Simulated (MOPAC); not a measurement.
# MgHF (SMILES [F][MgH]) at MNDOD

What is the adiabatic ionisation energy of MgHF at MNDOD? 

The results are computed with MOPAC 23.2.5.

### Step 1. The system as given

MgHF: 3 atoms, total charge 0, spin state singlet. As SMILES, `[F][MgH]`. All atoms were displaced at random from a relaxed shape. The run starts from this shape.

Bond lengths: F1–Mg2 1.766 Å, Mg2–H3 1.692 Å. Angles: F1–Mg2–H3 178.7°.

### Step 2. A structure relaxation at MNDOD

calc.mop reads:

```
MNDOD GNORM=0.05 CHARGE=0 PRECISE DISP CYCLES=300 SINGLET MULLIK THREADS=1 AUX(PRECISION=6)
FHMg charge 0

F -1.385157 1 0.784173 1 -0.687775 1
Mg 0.022761 1 -0.020140 1 0.012208 1
H 1.362658 1 -0.822280 1 0.663180 1
```

Command:

```sh
$ mopac calc.mop
```

calc.out:

```text
MOPAC v23.2.5
MNDOD CALCULATION RESULTS

 *  MNDOD      - The MNDOD Hamiltonian to be used
 *  SINGLET    - SPIN STATE DEFINED AS A SINGLET
 *
 *
 *
 *                 CHARGE ON SYSTEM = 0
 *
 *
 *
 *  PRECISE    - TIGHTER CRITERIA TO BE USED
 *  THREADS=1  - MULTI-THREADING NOT USED
 *  CYCLES=    - DO A MAXIMUM OF 300 STEPS
 *  GNORM      - EXIT WHEN GRADIENT NORM DROPS BELOW 0.050
 *  AUX        - OUTPUT AUXILIARY INFORMATION
 *  DISP       - PRINT DISPERSION AND HYDROGEN BOND ENERGIES
 *  MULLIK     - THE MULLIKEN ANALYSIS TO BE PERFORMED
MNDOD GNORM=0.05 CHARGE=0 PRECISE DISP CYCLES=300 SINGLET MULLIK THREADS=1 AUX(PRECISION=6)
 FHMg charge 0

   ATOM   CHEMICAL          X               Y               Z
  NUMBER   SYMBOL      (ANGSTROMS)     (ANGSTROMS)     (ANGSTROMS)

     1       F         -1.38515700  *   0.78417300  *  -0.68777500  *
     2      Mg          0.02276100  *  -0.02014000  *   0.01220800  *
     3       H          1.36265800  *  -0.82228000  *   0.66318000  *

          CARTESIAN COORDINATES

    NO.       ATOM           X           Y           Z

     1         F         -1.3852      0.7842     -0.6878
     2        Mg          0.0228     -0.0201      0.0122
     3         H          1.3627     -0.8223      0.6632

           Empirical Formula: H F Mg  =     3 atoms

      MOLECULAR POINT GROUP   :   C2v

 SINGLET STATE CALCULATION

      RHF CALCULATION, NO. OF DOUBLY OCCUPIED LEVELS = 5

          Geometry optimization using EF

          DIAGONAL MATRIX USED AS START HESSIAN

 CYCLE:     1 TIME:   0.000 TIME LEFT:  2.00D  GRAD.:    53.382 HEAT: -49.38547
 CYCLE:     2 TIME:   0.000 TIME LEFT:  2.00D  GRAD.:    37.135 HEAT: -51.62200
 CYCLE:     3 TIME:   0.000 TIME LEFT:  2.00D  GRAD.:    24.974 HEAT: -54.05530
 CYCLE:     4 TIME:   0.008 TIME LEFT:  2.00D  GRAD.:     5.241 HEAT: -54.38359
 CYCLE:     5 TIME:   0.000 TIME LEFT:  2.00D  GRAD.:     0.571 HEAT: -54.39484
 CYCLE:     6 TIME:   0.000 TIME LEFT:  2.00D  GRAD.:     0.031 HEAT: -54.39499

     GRADIENT =  0.03066 IS LESS THAN CUTOFF =  0.05000

 -------------------------------------------------------------------------------
 MNDOD GNORM=0.05 CHARGE=0 PRECISE DISP CYCLES=300 SINGLET MULLIK THREADS=1 AUX(PRECISION=6)
 FHMg charge 0

     GEOMETRY OPTIMISED USING EIGENVECTOR FOLLOWING (EF).
     SCF FIELD WAS ACHIEVED

                              MNDOD CALCULATION

          FINAL HEAT OF FORMATION =        -54.39499 KCAL/MOL =    -227.58863 KJ/MOL

          TOTAL ENERGY            =     -11953.98819 KCAL/MOL = ELECTRONIC ENERGY + CORE-CORE REPULSION
          ENERGY OF ATOMS         =      11899.59321 KCAL/MOL
                              SUM =        -54.39499 KCAL/MOL
          DISPERSION ENERGY       =          0.00000 KCAL/MOL
                              SUM =        -54.39499 KCAL/MOL = FINAL HEAT OF FORMATION

          TOTAL ENERGY            =       -518.36383 EV
          ELECTRONIC ENERGY       =       -667.41660 EV
          CORE-CORE REPULSION     =        149.05277 EV
          COSMO AREA              =         68.29 SQUARE ANGSTROMS
          COSMO VOLUME            =         49.24 CUBIC ANGSTROMS

          GRADIENT NORM           =          0.03066          =       0.01770 PER ATOM
          IONIZATION POTENTIAL    =         12.149596 EV
          HOMO LUMO ENERGIES (EV) =        -12.150  0.674
          NO. OF FILLED LEVELS    =          5
          MOLECULAR WEIGHT        =         44.3113         POINT GROUP:  C*v

          MOLECULAR DIMENSIONS (Angstroms)

            Atom       Atom       Distance
            H     3    F     1     3.22372
           Mg     2    F     1     0.00074
            F     1    H     3     0.00000

          SCF CALCULATIONS        =          7

          WALL-CLOCK TIME         =      0.016 SECONDS
          COMPUTATION TIME        =      0.007 SECONDS

   ATOM   CHEMICAL          X               Y               Z
  NUMBER   SYMBOL      (ANGSTROMS)     (ANGSTROMS)     (ANGSTROMS)

     1       F         -1.36378477  *   0.77550535  *  -0.67568247  *
     2      Mg          0.03664442  *  -0.03555012  *   0.01601332  *
     3       H          1.20169170  *  -0.70897478  *   0.59199246  *

                             CARTESIAN COORDINATES

   1    F       -1.363784768     0.775505348    -0.675682472
   2   Mg        0.036644418    -0.035550123     0.016013325
   3    H        1.201691699    -0.708974782     0.591992459

           Empirical Formula: H F Mg  =     3 atoms

      MOLECULAR POINT GROUP   :   C*v

                  EIGENVALUES
 -40.42313 -14.34749 -13.76097 -13.76097 -12.14960   0.67381   1.51351   1.51352
   5.42206

              NET ATOMIC CHARGES AND DIPOLE CONTRIBUTIONS

  ATOM NO.   TYPE          CHARGE      No. of ELECS.   s-Pop       p-Pop
    1          F          -0.569647        7.5696     1.84798     5.72167
    2         Mg           0.971646        1.0284     0.55765     0.47070
    3          H          -0.402000        1.4020     1.40200
 DIPOLE           X         Y         Z       TOTAL
 POINT-CHG.     1.582    -0.919     0.780     1.989
 HYBRID        -0.645     0.372    -0.319     0.810
 SUM            0.937    -0.547     0.461     1.179

          ATOMIC ORBITAL ELECTRON POPULATIONS

     Atom    s        px        py        pz
    1  F   1.84798   1.88578   1.91586   1.92004
    2 Mg   0.55765   0.23610   0.12486   0.10975
    3  H   1.40200

           MULLIKEN POPULATION ANALYSIS

        MULLIKEN POPULATIONS AND CHARGES

      NO.  ATOM   POPULATION      CHARGE
        1    F     7.653849     -0.653849
        2   Mg     0.807743      1.192257
        3    H     1.538409     -0.538409

 *                    *
 * JOB ENDED NORMALLY *
 *                    *

 TOTAL JOB TIME:             0.02 SECONDS

 == MOPAC DONE ==
```

It took 0.04 s on 1 thread of AMD EPYC 9R45 (Zen 5), shared host.

Steps, from the record of the run:

```csv
step,energy from the first frame kept (eV),largest force (eV/Å)
0,0.0000,1.7221
1,-0.0970,1.2402
2,-0.2025,0.7975
3,-0.2167,0.1726
4,-0.2172,0.0201
5,-0.2172,0.0009
```

After the run. Bond lengths: F1–Mg2 1.760 Å, Mg2–H3 1.464 Å. Angles: F1–Mg2–H3 179.9°.

### Step 3. The doublet cation: a geometry optimisation at MNDOD

fhmg.mop reads:

```
MNDOD GNORM=0.05 CYCLES=300 CHARGE=1 DISP UHF AUX(PRECISION=9) THREADS=1
job FHMg

F -1.363785 1 0.775505 1 -0.675682 1
Mg 0.036644 1 -0.035550 1 0.016013 1
H 1.201692 1 -0.708975 1 0.591992 1
```

Command:

```sh
$ mopac fhmg.mop
```

fhmg.out:

```text
MOPAC v23.2.5
MNDOD CALCULATION RESULTS

 *  MNDOD      - The MNDOD Hamiltonian to be used
 *  UHF        - UNRESTRICTED HARTREE-FOCK CALCULATION
 *
 *
 *
 *                 CHARGE ON SYSTEM = +1
 *
 *
 *
 *  THREADS=1  - MULTI-THREADING NOT USED
 *  CYCLES=    - DO A MAXIMUM OF 300 STEPS
 *  GNORM      - EXIT WHEN GRADIENT NORM DROPS BELOW 0.050
 *  AUX        - OUTPUT AUXILIARY INFORMATION
 *  DISP       - PRINT DISPERSION AND HYDROGEN BOND ENERGIES
MNDOD GNORM=0.05 CYCLES=300 CHARGE=1 DISP UHF AUX(PRECISION=9) THREADS=1
 job FHMg

   ATOM   CHEMICAL          X               Y               Z
  NUMBER   SYMBOL      (ANGSTROMS)     (ANGSTROMS)     (ANGSTROMS)

     1       F         -1.36378500  *   0.77550500  *  -0.67568200  *
     2      Mg          0.03664400  *  -0.03555000  *   0.01601300  *
     3       H          1.20169200  *  -0.70897500  *   0.59199200  *

          CARTESIAN COORDINATES

    NO.       ATOM           X           Y           Z

     1         F         -1.3638      0.7755     -0.6757
     2        Mg          0.0366     -0.0355      0.0160
     3         H          1.2017     -0.7090      0.5920

           Empirical Formula: H F Mg  =     3 atoms

      MOLECULAR POINT GROUP   :   C*v

          UHF CALCULATION, NO. OF ALPHA ELECTRONS =    5
                           NO. OF BETA  ELECTRONS =    4

          Geometry optimization using EF

          DIAGONAL MATRIX USED AS START HESSIAN

 CYCLE:     1 TIME:   0.000 TIME LEFT:  2.00D  GRAD.:   148.498 HEAT:  218.0781
 CYCLE:     2 TIME:   0.000 TIME LEFT:  2.00D  GRAD.:   121.952 HEAT:  208.0807
 CYCLE:     3 TIME:   0.000 TIME LEFT:  2.00D  GRAD.:    52.290 HEAT:  199.3018
 CYCLE:     4 TIME:   0.000 TIME LEFT:  2.00D  GRAD.:    27.723 HEAT:  192.7622
 CYCLE:     5 TIME:   0.008 TIME LEFT:  2.00D  GRAD.:    20.712 HEAT:  189.8226
 CYCLE:     6 TIME:   0.000 TIME LEFT:  2.00D  GRAD.:    13.066 HEAT:  188.6908
 CYCLE:     7 TIME:   0.000 TIME LEFT:  2.00D  GRAD.:     1.239 HEAT:  188.1561
 CYCLE:     8 TIME:   0.000 TIME LEFT:  2.00D  GRAD.:     0.765 HEAT:  188.1233
 CYCLE:     9 TIME:   0.000 TIME LEFT:  2.00D  GRAD.:     0.483 HEAT:  188.1118
 CYCLE:    10 TIME:   0.008 TIME LEFT:  2.00D  GRAD.:     0.149 HEAT:  188.1110
 CYCLE:    11 TIME:   0.000 TIME LEFT:  2.00D  GRAD.:     0.041 HEAT:  188.1110

     GRADIENT =  0.04121 IS LESS THAN CUTOFF =  0.05000

 -------------------------------------------------------------------------------
 MNDOD GNORM=0.05 CYCLES=300 CHARGE=1 DISP UHF AUX(PRECISION=9) THREADS=1
 job FHMg

     GEOMETRY OPTIMISED USING EIGENVECTOR FOLLOWING (EF).
     SCF FIELD WAS ACHIEVED

                              MNDOD CALCULATION

          FINAL HEAT OF FORMATION =        188.11100 KCAL/MOL =     787.05644 KJ/MOL

          TOTAL ENERGY            =     -11711.48220 KCAL/MOL = ELECTRONIC ENERGY + CORE-CORE REPULSION
          ENERGY OF ATOMS         =      11899.59321 KCAL/MOL
                              SUM =        188.11100 KCAL/MOL
          DISPERSION ENERGY       =          0.00000 KCAL/MOL
                              SUM =        188.11100 KCAL/MOL = FINAL HEAT OF FORMATION

          TOTAL ENERGY            =       -507.84798 EV
          ELECTRONIC ENERGY       =       -645.25105 EV
          CORE-CORE REPULSION     =        137.40307 EV
          COSMO AREA              =         77.41 SQUARE ANGSTROMS
          COSMO VOLUME            =         55.15 CUBIC ANGSTROMS

          GRADIENT NORM           =          0.04121          =       0.02379 PER ATOM
          IONIZATION POTENTIAL    =         18.180936 EV
          ALPHA SOMO LUMO (EV)    =        -18.181 -7.823
          BETA  SOMO LUMO (EV)    =        -19.545 -8.247
          NO. OF ALPHA ELECTRONS  =          5
          NO. OF BETA  ELECTRONS  =          4
          MOLECULAR WEIGHT        =         44.3113         POINT GROUP:  Cs

          MOLECULAR DIMENSIONS (Angstroms)

            Atom       Atom       Distance
            H     3    F     1     4.35443
           Mg     2    F     1     0.06909
           Mg     2    H     3     0.00000

          SCF CALCULATIONS        =         12

          WALL-CLOCK TIME         =      0.023 SECONDS
          COMPUTATION TIME        =      0.010 SECONDS

   ATOM   CHEMICAL          X               Y               Z
  NUMBER   SYMBOL      (ANGSTROMS)     (ANGSTROMS)     (ANGSTROMS)

     1       F         -1.43404002  *   0.80055004  *  -0.71686256  *
     2      Mg         -0.06731203  *   0.05339274  *  -0.02342773  *
     3       H          2.01720300  *  -1.25447732  *   0.96446117  *

                             CARTESIAN COORDINATES

   1    F       -1.434040022     0.800550044    -0.716862561
   2   Mg       -0.067312030     0.053392737    -0.023427728
   3    H        2.017202997    -1.254477320     0.964461172

           Empirical Formula: H F Mg  =     3 atoms

      MOLECULAR POINT GROUP   :   Cs

          ALPHA EIGENVALUES
 -46.57958 -19.81692 -19.55155 -19.55115 -18.18094  -7.82297  -4.38144  -4.38065
  -1.03451

           BETA EIGENVALUES
 -46.55938 -19.73607 -19.54470 -19.54461  -8.24732  -5.34632  -4.35711  -4.35084
  -0.88834

              NET ATOMIC CHARGES AND DIPOLE CONTRIBUTIONS

  ATOM NO.   TYPE          CHARGE      No. of ELECS.   s-Pop       p-Pop
    1          F          -0.462889        7.4629     1.83863     5.62426
    2         Mg           1.413443        0.5866     0.26811     0.31844
    3          H           0.049445        0.9506     0.95055
 DIPOLE           X         Y         Z       TOTAL
 POINT-CHG.     6.120    -3.367     3.096     7.641
 HYBRID         0.752    -0.400     0.386     0.935
 SUM            6.872    -3.768     3.482     8.576

          ATOMIC ORBITAL ELECTRON POPULATIONS

     Atom    s        px        py        pz
    1  F   1.83863   1.83365   1.89363   1.89698
    2 Mg   0.26811   0.12884   0.09681   0.09279
    3  H   0.95055

                    (SZ)    =    0.500000
                    (S**2)  =    0.750013

          ATOMIC ORBITAL SPIN POPULATIONS

    Atom   Total    s     px     py     pz
         Atomic
    1  F  0.0043  0.001  0.002  0.001  0.000
    2 Mg  0.0454  0.019  0.016  0.006  0.004
    3  H  0.9503  0.950

 *                    *
 * JOB ENDED NORMALLY *
 *                    *

 TOTAL JOB TIME:             0.03 SECONDS

 == MOPAC DONE ==
```

It took 0.06 s on 1 thread of AMD EPYC 9R45 (Zen 5), shared host.

Step by step:

```
step  energy from the first frame kept (eV)  largest force (eV/Å)
   0                                 0.0000                5.0352
   1                                -0.4335                4.3178
   2                                -0.8142                1.7035
   3                                -1.0978                0.9046
   4                                -1.2253                0.7307
   5                                -1.2744                0.4604
   6                                -1.2975                0.0386
   7                                -1.2990                0.0263
   8                                -1.2995                0.0163
   9                                -1.2995                0.0048
  10                                -1.2995                0.0012
```

After the run. Bond lengths: F1–Mg2 1.705 Å.

### Step 4. What came out

Level: MNDOD.

| quantity | value |
| --- | --- |
| run 1, MNDOD: total energy at the end | -19.04952 Eh |
| run 1, MNDOD: dipole moment | 1.18 D |
| run 1, MNDOD: HOMO energy | -12.15 eV |
| run 1, MNDOD: LUMO energy | 0.67 eV |
| run 1, MNDOD: HOMO–LUMO gap | 12.82 eV |
| run 1, MNDOD: heat of formation | -54.4 kcal/mol |
| doublet cation: total energy at the end | -18.66307 Eh |
| doublet cation: HOMO energy (over α and β) | -18.18 eV |
| doublet cation: LUMO energy (over α and β) | -8.25 eV |
| doublet cation: heat of formation | 188.1 kcal/mol |
| doublet cation: ⟨S²⟩ | 0.750 |
| adiabatic ionisation energy (to the doublet cation, no zero-point term) | 10.516 eV |

What this shows: The adiabatic ionisation energy (to the doublet cation, no zero-point term) is 10.52 eV (1015 kJ/mol). The second species lost a bond as it relaxed, so this leads to another structure. The optimisation (run 1, MNDOD) took 5 steps and changed the energy by -0.217 eV. The optimisation (doublet cation) took 10 steps and changed the energy by -1.299 eV.
